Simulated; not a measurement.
C3H3F2, SMILES [CH]=CC(F)F, a single point in a Gaussian basis

Program: an electronic-structure code, Python API.

Script `energy_c3h3f2.py`:
```python
# -*- coding: utf-8 -*-
"""Electronic structure of the C3H3F2 molecule."""

import json

import dft

GEOMETRY = """
C    -1.20550    0.84490   -0.43300
C    -0.02070    0.48290   -0.38680
C     0.45980   -0.66530    0.39510
F     1.16930   -1.56190   -0.40940
F     1.44800   -0.25920    1.26660
H    -2.26530    1.24160   -0.49880
H     0.76260    1.01990   -0.95390
H    -0.25620   -1.16010    0.96440
"""


def main():
    molecule = dft.Crystal.molecule()
    for line in GEOMETRY.strip().splitlines():
        symbol, *xyz = line.split()
        molecule = molecule.atom(symbol, [float(v) for v in xyz])

    job = (
        molecule.calculation()
        .basis(gaussian="6-31G*")
        .functional(dft.LibraryFunctional("B2PLYP"))
        .spin("collinear", total=1)
    )
    rep = job.session().plan(threads=1).execute().report

    print(f"E = {rep['free_energy_ev']:.6f} eV = {rep['free_energy_ev'] / 27.211386246:.7f} Ha")
    print("converged:", rep["converged"], " doubts:", rep["published_state_doubts"] or "none")

    field = rep["mean_field"]
    print("<S^2> =", round(abs(field["state"]["spin_squared"]), 4), " all-electron relativity setting:", field["relativity"])
    print("passes:", field["passes"])
    if "symmetry" in field:
        print("occupied orbitals by irrep:", field["symmetry"]["occupied"])
    with open("c3h3f2.json", "w") as handle:
        json.dump({k: rep[k] for k in ("free_energy_ev", "reference_energy_ev", "n_occupied", "n_virtual")}, handle, indent=1)


if __name__ == "__main__":
    main()
```

Output of `python energy_c3h3f2.py`:
```text
E = -8581.884341 eV = -315.3784325 Ha
converged: True  doubts: none
<S^2> = 0.7717  all-electron relativity setting: none
passes: {'evaluations': 20, 'products': 16}
occupied orbitals by irrep: [{'A': 20}, {'A': 19}]
```

File `c3h3f2.json` afterwards:
```json
{
 "free_energy_ev": -8581.884340864657,
 "reference_energy_ev": -8575.677918425392,
 "n_occupied": [
  15,
  14
 ],
 "n_virtual": [
  61,
  62
 ]
}
```

Reading the output:
- Total energies depend on the basis set; only differences at equal settings carry meaning.
- The geometry is a force-field or estimated start, not a minimum of this method, and the basis set is short of its limit.
- The run takes the species as open-shell (spin multiplicity 2), which needn't be its ground state.
- For a double hybrid the total adds scaled second-order correlation to the self-consistent reference.
- It ran for 5 s on 1 thread of Arm Neoverse V1, on a shared host, peak memory 0.24 GiB.
